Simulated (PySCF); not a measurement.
Isomers of [C3H8N]+.

All values: PBE0/pcSseg-1 (PySCF) at PBE0-D3(BJ)/def2-SVP geometries, gas phase, one conformer each.

Question: Rank by HOMO energy, lowest first.
A. `[CH2:1]=[CH:2][CH2:3][NH3+:4]` (charge +1) with C1–C2–C3–N4 -113°
B. `C1C[NH2+]C1`
C. `C=[N+](C)C`
D. `[NH3+]C1CC1`

Answer: C (-15.22 eV), B (-14.94 eV), D (-13.95 eV), A (-12.59 eV).

Question: Rank by HOMO–LUMO gap, lowest first.
A. `C1CC1[NH3+]`
B. `C1C[NH2+]C1`
C. `[CH2:1]=[CH:2][CH2:3][NH3+:4]` (charge +1) with C1–C2–C3–N4 -113°
D. `C=[N+](C)C`

Answer: C (7.38 eV), D (7.90 eV), A (9.19 eV), B (10.23 eV).

All values together:

```json
{"SMILES": "C=CC[NH3+]", "HOMO (eV)": "-12.59", "LUMO (eV)": "-5.21", "lowest IAO charge (e)": "-0.322 (N)", "highest IAO charge (e)": "+0.337 (H)", "lowest Hirshfeld charge (e)": "-0.048 (C)", "highest Hirshfeld charge (e)": "+0.216 (H)"}
{"SMILES": "[NH3+]C1CC1", "HOMO (eV)": "-13.95", "LUMO (eV)": "-4.77", "lowest IAO charge (e)": "-0.307 (N)", "highest IAO charge (e)": "+0.340 (H)", "lowest Hirshfeld charge (e)": "-0.058 (C)", "highest Hirshfeld charge (e)": "+0.217 (H)"}
{"SMILES": "C1C[NH2+]C1", "HOMO (eV)": "-14.94", "LUMO (eV)": "-4.71", "lowest IAO charge (e)": "-0.273 (C)", "highest IAO charge (e)": "+0.327 (H)", "lowest Hirshfeld charge (e)": "-0.041 (C)", "highest Hirshfeld charge (e)": "+0.203 (H)"}
{"SMILES": "C=[N+](C)C", "HOMO (eV)": "-15.22", "LUMO (eV)": "-7.32", "lowest IAO charge (e)": "-0.317 (C)", "highest IAO charge (e)": "+0.214 (H)", "lowest Hirshfeld charge (e)": "-0.014 (C)", "highest Hirshfeld charge (e)": "+0.145 (C)"}
```

Conformers: `[CH2:1]=[CH:2][CH2:3][NH3+:4]` (charge +1) with C1–C2–C3–N4 -113°.

Cost: 4 timed runs behind this (PBE0/pcSseg-1 NMR shielding; inputs of 12 atoms) took 6.9 to 9.5 s of wall time each, on one thread of Arm Neoverse V1 (where recorded). Some hosts were shared, so the times are rough.
